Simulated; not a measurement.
```yaml
crystal:
  periodic: [false, false, false]
  atoms:
    - {symbol: S, position_ang: [-0.580461, -2.799965, 0.314447]}
    - {symbol: C, position_ang: [-0.491696, -0.847219, -0.070779]}
    - {symbol: C, position_ang: [0.499738, 0.672810, 0.079293]}
    - {symbol: S, position_ang: [-1.546301, 0.805995, -0.948012]}
    - {symbol: H, position_ang: [1.579871, 0.821895, -0.729302]}
    - {symbol: H, position_ang: [0.591599, 1.266485, 1.296603]}
basis:
  gaussian: {orbitals: def2-mTZVP}
hamiltonian: {xc: {name: HF}}
correlation: {method: mp2, frozen_orbitals: {S: 0}}
output: {forces: true}
```

```sh
$ dft run in.yaml --threads 2 --pin off --events-out ev --progress --plain --max-ram 4352MiB
```

(1) How does the program answer? (Estimate.)

## Answers

(1) The calculation gave: The input was rejected before any iteration.
```
Functional definition: HF
Error: "frozen_orbitals" has no count for C
```
